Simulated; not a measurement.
Input file:

```yaml
crystal:
  periodic: [false, false, false]
  atoms:
    - {symbol: C, position_ang: [0.000000, 1.142498, 0.000000]}
    - {symbol: Ge, position_ang: [0.000000, -0.085908, 1.395128]}
    - {symbol: Ge, position_ang: [0.000000, -0.085908, -1.395128]}
    - {symbol: H, position_ang: [0.000000, -1.231762, 0.000000]}
basis:
  gaussian: {orbitals: cc-pVDZ, fitting: {mean_field: def2-universal-jkfit}}
total_charge: 1
magnetization: {spin_polarized: true, initial_magnetization: 2}
hamiltonian: {xc: {name: PBE0}}
correlation: {method: bccd, electrons: outside_noble_gas}
output: {forces: true}
```

```sh
$ dft run in.yaml --threads 1 --pin off --events-out ev --progress --plain --max-ram 2393MiB
```

The program prints:

```
625 factors; integrals over basis functions are off by at most 3.9e-1 eV
mean field evaluation 1: about -114033.3949 eV, gradient 6.4e1 eV
mean field evaluation 2: about -114033.3916 eV, gradient 6.4e1 eV
mean field evaluation 4: about -114048.9755 eV, gradient 3.7e1 eV
mean field evaluation 8: about -114060.0561 eV, gradient 6.2e-1 eV
mean field evaluation 16: about -114060.0649 eV, gradient 3.0e-3 eV
mean field evaluation 32: about -114059.8573 eV, gradient 1.5e0 eV
mean field evaluation 64: about -114047.3171 eV, gradient 8.0e0 eV
mean field -114060.06485238 eV, -4191.6300706360 hartree, gradient 7.8e-6 eV, S^2 2.027453; 4 other end points of the search recorded, 0 dependent functions left out
29 core orbitals not correlated: weight in the atoms' cores, before any rotation towards them, 0.997 or more for the frozen orbitals, at most 0.002 for the correlated occupied ones
reference -113979.69378417 eV, -4188.6764883568 hartree; 7, 5 occupied and 37, 39 virtual orbitals, 625 factors
second order -7.24017075 eV of doubles, -0.30752307 eV of singles
cycle   1  -7.52216044 eV  change    2.2e-2 eV  update   1.1e-1
cycle   2  -7.83055796 eV  change   -3.1e-1 eV  update   3.5e-2
cycle   3  -7.91279599 eV  change   -8.2e-2 eV  update   1.6e-2
cycle   4  -7.91878088 eV  change   -6.0e-3 eV  update   6.5e-3
cycle   5  -7.91851291 eV  change    2.7e-4 eV  update   4.2e-3
cycle   6  -7.91844923 eV  change    6.4e-5 eV  update   2.2e-3
cycle   7  -7.91803865 eV  change    4.1e-4 eV  update   1.1e-3
cycle   8  -7.91830766 eV  change   -2.7e-4 eV  update   5.6e-4
cycle   9  -7.91822538 eV  change    8.2e-5 eV  update   2.5e-4
cycle  10  -7.91816300 eV  change    6.2e-5 eV  update   1.1e-4
cycle  11  -7.91820204 eV  change   -3.9e-5 eV  update   4.5e-5
cycle  12  -7.91818789 eV  change    1.4e-5 eV  update   2.0e-5
cycle  13  -7.91820620 eV  change   -1.8e-5 eV  update   8.1e-6
cycle  14  -7.91820202 eV  change    4.2e-6 eV  update   3.8e-6
cycle  15  -7.91820110 eV  change    9.2e-7 eV  update   1.7e-6
cycle  16  -7.91820006 eV  change    1.0e-6 eV  update   1.1e-6
cycle  17  -7.91819958 eV  change    4.8e-7 eV  update   6.4e-7
cycle  18  -7.91819944 eV  change    1.4e-7 eV  update   3.3e-7
cycle  19  -7.91819941 eV  change    3.1e-8 eV  update   1.9e-7
cycle  20  -7.91819952 eV  change   -1.1e-7 eV  update   8.4e-8
the calculation of the forces begins
Total energy: -113987.61198368 eV, -4188.9674768219 hartree
Atom 0 at     0.000000     1.142498     0.000000 Å, force     0.000000     1.932047    -0.000000 eV/Å
Atom 1 at     0.000000    -0.085908     1.395128 Å, force     0.000000    -1.015921     0.983658 eV/Å
Atom 2 at     0.000000    -0.085908    -1.395128 Å, force    -0.000000    -1.015921    -0.983658 eV/Å
Atom 3 at     0.000000    -1.231762     0.000000 Å, force    -0.000000     0.099795    -0.000000 eV/Å
Dipole moment:     0.000000    -0.214320     0.000000 e Å
```

Forces (eV/Å):
```
C    0.000  1.932  0.000
Ge   0.000 -1.016  0.984
Ge   0.000 -1.016 -0.984
H    0.000  0.100  0.000
```

Ran on 1 thread of Intel Xeon Platinum 8488C, shared host: 21 s wall, 0.32 GiB peak host memory.
